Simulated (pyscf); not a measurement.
HN=SiH₂ + NH₃ + H• → •HN–SiH₂–NH₂ + H₂, a hydrogen abstraction from NH₃ by H• as the nitrogen of NH₃ binds to Si (doublet surface; H–N broken, N–Si, H–H formed). Optimised with ωB97X-D3(BJ)/def2-SVP in PySCF. Energies in eV from the separated reactants.

Small-basis levels: PySCF, no dispersion term, spherical d functions. Open shells are spin-unrestricted. 

Problem. Quick BP86/6-31G* single points give ΔE‡ = -1.30 eV and ΔE = -2.51 eV. What does ωB97M-D3(BJ)/def2-TZVP give, and how far is the quick result from it?

Solution. ωB97M-D3(BJ)/def2-TZVP gives ΔE‡ = -0.54 eV and ΔE = -2.57 eV. BP86/6-31G* lies 0.76 eV under it in the barrier and 0.06 eV over it in the reaction energy, so on this step it does not hold to within 0.13 eV. ωB97M-D3(BJ)/def2-TZVP has limits of its own. On the reactant side the descent ends in an adduct with a N–Si contact, 0.99 eV under the separated species and 0.40 eV under the saddle at ωB97X-D3(BJ)/def2-TZVP. At ωB97M-D3(BJ) the saddle lies under the separated reactants, which points to a path from their complex (located at ωB97X-D3(BJ) alone). What is counted as formed (N–Si) is already present as a longer contact in the reactant adduct; forming that adduct is a step of its own. HN=SiH₂ lies 0.79 eV over its isomer H₂N–SiH: [singlet] (electronic energy, ωB97M-D3(BJ)/def2-TZVP). •HN–SiH₂–NH₂ lies 0.80 eV over its isomer H₂N–SiH•–NH₂ (electronic energy, ωB97M-D3(BJ)/def2-TZVP). This is the saddle that the search found; another between the same sides may lie lower.
